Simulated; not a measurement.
Calculated with an electronic-structure code (gas phase, PBE0-D4/def2-TZVP geometries, no zero-point term in ΔE). CCSD(T)/CBS adds triple-zeta CCSD(T) − MP2 to the extrapolated MP2 energy (def2 sets, frozen cores). This one scheme is used for every species. Functionals use def2-TZVPP. B3LYP here is the variant with VWN-RPA as its local correlation; programs differ in this. One conformer a species, not always the lowest.

Reaction (substitution at a C–N bond): `CCNCS` + H–F → `FCS` + `CCN`

| level | ΔE (kJ/mol) | difference from CCSD(T)/CBS |
| --- | --- | --- |
| PBE-D4 | 16.4 | -12.3 |
| B3LYP-D4 | 14.9 | -13.8 |
| B2PLYP | 14.2 | -14.5 |
| PBE | 9.1 | -19.6 |
| r2SCAN | 11.4 | -17.3 |
| B3LYP | 3.6 | -25.1 |
| MP2/def2-TZVPP | 35.6 | 6.9 |
| CCSD(T)/def2-TZVPP | 26.0 | -2.7 |
| HF/def2-QZVPP | 3.1 | -25.6 |
| MP2/CBS(def2) | 38.3 | 9.6 |
| CCSD(T)/CBS | 28.7 | 0 |

Largest T1 diagnostic among the species: 0.011.

From PBE to PBE0 (25 % exact exchange), in def2-TZVPP and without D4, ΔE moves by +5.6 kJ/mol. In def2-TZVPP, CCSD(T) changes the Hartree–Fock value by +22.8 kJ/mol (the triples alone add +2.6 kJ/mol) and MP2 changes it by +32.4 kJ/mol.

CCSD(T)/CBS has its own doubt, a few kJ/mol and more with outer-core shells, so smaller differences from it don't rank the levels.

Wall-clock times of runs on species here (2 to 10 atoms): CCSD(T)/def2-QZVPP single point, 0.75 s; PBE0-D4/def2-TZVP vibrational analysis (3 runs), 1.2 to 47 s each. They ran on 2 threads of Arm Neoverse V1 (where recorded). Some hosts were shared with other jobs. The program was a development build.
